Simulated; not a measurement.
A run for the program: R-CCSD(T)/aug-cc-pV(D+d)Z on CH3Cl (SMILES CCl) with ghost functions, monomers drawn apart or pushed together. Files ending in .json are basis or fitting sets from the Basis Set Exchange.

Input:
```yaml
crystal:
  periodic: [false, false, false]
  atoms:
    - {symbol: C, position_ang: [-0.25325064, -0.80261270, 3.21219355]}
    - {symbol: Cl, position_ang: [-0.20414841, 0.99456353, 3.18224181]}
    - {symbol: H, position_ang: [0.50714842, -1.14804543, 3.90554732]}
    - {symbol: H, position_ang: [-1.24194497, -1.10612016, 3.54187710]}
    - {symbol: H, position_ang: [-0.05309751, -1.16327918, 2.20775877]}
basis:
  gaussian:
    orbitals: aug-cc-pV_D+d_Z.json
    ghost_atoms:
      - {symbol: C, position_ang: [0.41051972, 0.07596698, 0.03502410]}
      - {symbol: C, position_ang: [0.55043701, -0.81996688, -0.74703761]}
      - {symbol: H, position_ang: [0.28303593, 0.85982101, 0.74464672]}
      - {symbol: H, position_ang: [0.67620536, -1.60768192, -1.44911977]}
magnetization: {spin_polarized: false}
correlation: {method: ccsd_t, electrons: outside_noble_gas}
scf: {lower_state_search: off}
```

Output:

```
WARN dft: RAYON_NUM_THREADS=1 ignored (pool sized by the plan → 1); use --threads N
Functional definition: HF
these checks for a lower state are left out or cut short: stability, starts, cluster_reference, orbital_swaps, neighbouring_geometries, increment
integrals: 0.33 GiB planned
1209 factors; integrals over basis functions are off by at most 9.9e-4 eV
mean field: 0.31 GiB planned
mean field evaluation 1: about -13581.1815 eV, gradient 1.5e1 eV
mean field evaluation 2: about -13581.1819 eV, gradient 1.5e1 eV
mean field evaluation 4: about -13581.8577 eV, gradient 1.7e0 eV
mean field evaluation 8: about -13581.8673 eV, gradient 3.7e-5 eV
mean field -13581.86732334 eV, -499.1244180125 hartree, gradient 1.3e-6 eV, S^2 0.000000; 0 other end points of the search recorded, 0 dependent functions left out
6 core orbitals not correlated
reference -13581.86732334 eV, -499.1244180125 hartree; 7, 7 occupied and 133, 133 virtual orbitals, 1209 factors
second order -8.36387910 eV of doubles, -0.00000000 eV of singles
coupled cluster: 0.93 GiB planned
cycle   1  -8.96365222 eV  change   -6.0e-1 eV  update   5.8e-2
cycle   2  -9.18620218 eV  change   -2.2e-1 eV  update   1.7e-2
cycle   3  -9.21584324 eV  change   -3.0e-2 eV  update   5.7e-3
cycle   4  -9.21577928 eV  change    6.4e-5 eV  update   1.4e-3
cycle   5  -9.21575755 eV  change    2.2e-5 eV  update   3.7e-4
cycle   6  -9.21580426 eV  change   -4.7e-5 eV  update   1.2e-4
cycle   7  -9.21583034 eV  change   -2.6e-5 eV  update   3.6e-5
cycle   8  -9.21584154 eV  change   -1.1e-5 eV  update   1.1e-5
perturbative correction -0.27561808 eV, -0.0101287777 hartree
Total energy: -13591.35878297 eV, -499.4732227202 hartree
Checks for a lower state left out: stability, starts, cluster_reference, orbital_swaps, neighbouring_geometries, increment
```

The calculation finished and met its thresholds.

Cost: around 18 core-seconds (rough).
